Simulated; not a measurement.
The same path of BH3O + FH (7 atoms, charge 0, multiplicity 1) was run twice with different band settings. Lost on the way: B1–H2, F6–H7. Made: B1–F6, H2–H7.

Method: RKS BLYP-D4/def2-mTZVP.

Relaxed end points:

```xyz
7
Properties=species:S:1:pos:R:3
B -0.334 -0.494 -0.253
H -0.761 0.191 0.656
O 0.939 -0.352 -0.690
H 1.451 0.336 -0.210
H -1.035 -1.306 -0.777
F 1.226 1.709 1.306
H 0.339 1.367 1.359
```

```xyz
7
Properties=species:S:1:pos:R:3
B 0.388 0.223 -0.747
H -0.839 0.598 2.813
O 1.616 -0.340 -0.577
H 1.633 -1.292 -0.791
H -0.574 -0.379 -1.126
F 0.274 1.533 -0.473
H -0.674 1.106 2.291
```

Common settings: movable images 7; climbing image yes; optimiser quadratic models (default); start path through a guess of the saddle point; force threshold 0.05 eV/Å; iteration limit 60; end points relaxed.

| run | spring |
| --- | --- |
| 1 | 5.0 eV/Å² |
| 2 | 2.0 to 10.0 eV/Å², energy-weighted |

(1) What does each run give, and how far can it be trusted?

Results:

(1) Run 1: converged after 38 iterations, highest image 1.050 eV above the first end. The profile has 2 maxima (images 3, 6) with wells between them (image 5): this band takes more than one step, which may be the mechanism or a detour left from its start path. A structure lower than the last end lies on the path between it and the top, so the climb from that side starts below the end, which may itself be a saddle point or a shallow side well. Neighbouring images differ by up to 2.3 eV, so the band resolves the path poorly. A vibrational analysis at the climbing image gives one clearly imaginary mode, 1142i cm⁻¹: a first-order saddle point.
Run 2: converged after 33 iterations, highest image 1.050 eV above the first end. Another band between the same ends (7 images) ends at a top of the same energy, where a vibrational analysis finds 1 clearly imaginary mode.
The orbitals stay closed-shell, which can raise the energy where a bond breaks towards radicals; this wasn't checked here.

Wall times: BLYP-D4/def2-mTZVP vibrational analysis, 32 s; BLYP-D4/def2-mTZVP relaxation (2 runs, 7 atoms), 34 to 54 s each; BLYP-D4/def2-mTZVP path search (2 runs, 7 atoms), 5.2 to 5.5 min each. They ran on one thread of Arm Neoverse V2. Launch command: `dft run input.yaml --threads 1 --pin off --max-ram 2048MiB --backend cpu --events-out ev --progress --plain --runs-dir out`. The times give a sense of scale, and aren't a controlled comparison. The hosts were shared, and the program was a development build.
